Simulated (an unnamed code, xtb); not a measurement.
## C3H10NO+: which of two isomers lies lower

Structure I is `CCOC[NH3+]`, a singlet and structure II is `CO[C@H](C)[NH3+]`, a singlet. Both are isolated ions in the gas phase, relaxed with r2SCAN-D4/def2-SVP; the shapes shown needn't be the lowest conformers.

I (Å):

```
atom    x (Å)   y (Å)    z (Å)
   C   2.3924  1.7686   3.2324
   C   1.5024  1.3048   2.1064
   C   1.7114  2.9602   0.3963
   N   0.4919  2.8613  -0.5843
   O   2.0255  1.7232   0.8120
   H   2.4342  2.8671   3.3033
   H   2.0043  1.3893   4.1898
   H   3.4140  1.3845   3.0990
   H   1.4621  0.2088   2.0438
   H   0.4649  1.6769   2.2164
   H   1.3908  3.6679   1.1821
   H   2.5152  3.3948  -0.2178
   H  -0.3483  2.5162  -0.1007
   H   0.2577  3.7601  -1.0292
   H   0.7171  2.1810  -1.3243
```

II (Å):

```xyz
15

C     1.1662   -0.8771    2.7541
C     0.1479   -0.0118    0.7893
C    -1.1058   -0.8346    0.5997
N     0.7112    0.3819   -0.5728
O     1.2216   -0.6755    1.3388
H     0.3601   -1.5760    3.0287
H     2.1308   -1.3123    3.0382
H     1.0266    0.0835    3.2795
H    -0.0670    0.9469    1.3074
H    -1.5113   -1.0988    1.5867
H    -0.8820   -1.7711    0.0651
H    -1.8912   -0.2743    0.0696
H     0.0509    0.9252   -1.1438
H     0.9664   -0.4754   -1.0861
H     1.5781    0.9231   -0.4445
```

Quicker runs give these differences E(II) − E(I): GFN2-xTB −17.0 kJ/mol; HF/STO-3G −18.9 kJ/mol (at GFN2-xTB geometries); r2SCAN-D4/def2-SVP//GFN2-xTB −15.3 kJ/mol.

Problem. Estimate E(II) − E(I) at the level CCSD(T)/def2-SVP + ΔMP2/def2-TZVPP.

Solution. Calculated at CCSD(T)/def2-SVP + ΔMP2/def2-TZVPP: E(II) − E(I) = −17.1 kJ/mol, so structure II lies lower.

How the difference moves with the method:

```json
{"level": "GFN2-xTB", "geometry": "GFN2-xTB", "E(II) − E(I) (kJ/mol)": "−17.0", "departure from the last row (kJ/mol)": "+0.1", "job, with rough time for the two": "optimisation"}
{"level": "HF/STO-3G", "geometry": "GFN2-xTB", "E(II) − E(I) (kJ/mol)": "−18.9", "departure from the last row (kJ/mol)": "−1.8", "job, with rough time for the two": "single point, 2.2 s"}
{"level": "r2SCAN-D4/def2-SVP//GFN2-xTB", "geometry": "GFN2-xTB", "E(II) − E(I) (kJ/mol)": "−15.3", "departure from the last row (kJ/mol)": "+1.8", "job, with rough time for the two": "single point, 13 s"}
{"level": "r2SCAN-D4/def2-SVP", "geometry": "r2SCAN-D4/def2-SVP", "E(II) − E(I) (kJ/mol)": "−15.5", "departure from the last row (kJ/mol)": "+1.6", "job, with rough time for the two": "optimisation, 2.7 min"}
{"level": "HF/def2-SVP", "geometry": "r2SCAN-D4/def2-SVP", "E(II) − E(I) (kJ/mol)": "−18.4", "departure from the last row (kJ/mol)": "−1.3", "job, with rough time for the two": "part of the CCSD(T) run"}
{"level": "MP2/def2-SVP", "geometry": "r2SCAN-D4/def2-SVP", "E(II) − E(I) (kJ/mol)": "−19.1", "departure from the last row (kJ/mol)": "−2.0", "job, with rough time for the two": "part of the CCSD(T) run"}
{"level": "CCSD(T)/def2-SVP", "geometry": "r2SCAN-D4/def2-SVP", "E(II) − E(I) (kJ/mol)": "−17.6", "departure from the last row (kJ/mol)": "−0.5", "job, with rough time for the two": "single point"}
{"level": "CCSD(T)/def2-SVP + ΔMP2/def2-TZVPP", "geometry": "r2SCAN-D4/def2-SVP", "E(II) − E(I) (kJ/mol)": "−17.1", "departure from the last row (kJ/mol)": "", "job, with rough time for the two": "single point, 2.3 min"}
```

As drawn, both hold the same kinds of bond in the same numbers. Structure I has 1 methyl group, II 2.

None of the levels shown reverses the order. The largest departure from CCSD(T)/def2-SVP + ΔMP2/def2-TZVPP is that of MP2/def2-SVP, 2.0 kJ/mol. The last row adds to CCSD(T) the change of the MP2 difference between the two basis sets, here +0.5 kJ/mol.

With harmonic frequencies from r2SCAN-D4/def2-SVP (ideal gas, rigid rotor, one conformer each, 298.15 K, 1 atm): on the last row, ΔE + ΔZPE = −18.2, ΔH = −18.0, ΔG = −17.6 kJ/mol.

The correlated steps freeze 5 core orbitals. Codes used: unnamed code, xtb 6.7.1; the last row on 2 threads of AMD EPYC (Zen 3) on a shared host.
